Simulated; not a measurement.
Input for the program: R-wB97X-V/def2-TZVPPD on H2O (SMILES O) with ghost functions, monomers drawn apart or pushed together. Files ending in .json are basis or fitting sets from the Basis Set Exchange.

Input:
```yaml
crystal:
  periodic: [false, false, false]
  atoms:
    - {symbol: O, position_ang: [0.20833246, -0.05705035, 0.03326065]}
    - {symbol: H, position_ang: [0.33080413, 0.77345075, -0.43858485]}
    - {symbol: H, position_ang: [0.69397147, -0.71782353, -0.47160150]}
basis:
  gaussian:
    orbitals: def2-TZVPPD.json
    ghost_atoms:
      - {symbol: F, position_ang: [0.61971003, 1.13879496, 3.99518542]}
      - {symbol: C, position_ang: [0.22820827, -0.09155129, 3.61765271]}
      - {symbol: F, position_ang: [-0.89502841, -0.39518968, 4.28958370]}
      - {symbol: F, position_ang: [1.18351565, -0.96307712, 3.98794706]}
      - {symbol: H, position_ang: [0.06798753, -0.13044705, 2.54113275]}
hamiltonian:
  xc: {name: wB97X-V}
scf: {lower_state_search: off}
```

The log:

```
WARN dft: RAYON_NUM_THREADS=2 ignored (pool sized by the plan → 2); use --threads N
Functional definition: wB97X-V
these checks for a lower state are left out or cut short: stability, starts, cluster_reference, orbital_swaps, neighbouring_geometries, increment
integrals: 0.19 GiB planned
1086 factors; their error is unknown
integrals: 0.23 GiB planned
329 factors; integrals over basis functions are off by at most 4.0e-5 eV
mean field: 1.45 GiB planned
mean field evaluation 1: about -2076.8924 eV, gradient 4.4e1 eV
mean field evaluation 2: about -2076.3861 eV, gradient 4.9e1 eV
mean field evaluation 4: about -2079.9562 eV, gradient 2.8e-1 eV
mean field evaluation 8: about -2079.9595 eV, gradient 2.2e-2 eV
mean field -2079.95949855 eV, -76.4371017245 hartree, gradient 8.9e-6 eV, S^2 0.000000; 0 other end points of the search recorded, 0 dependent functions left out
reference -2079.95949668 eV, -76.4371016559 hartree; 5, 5 occupied and 243, 243 virtual orbitals, 1086 factors
Total energy: -2079.95949668 eV, -76.4371016559 hartree
Checks for a lower state left out: stability, starts, cluster_reference, orbital_swaps, neighbouring_geometries, increment
```

The run converged.

Cost: roughly 6 core-seconds.
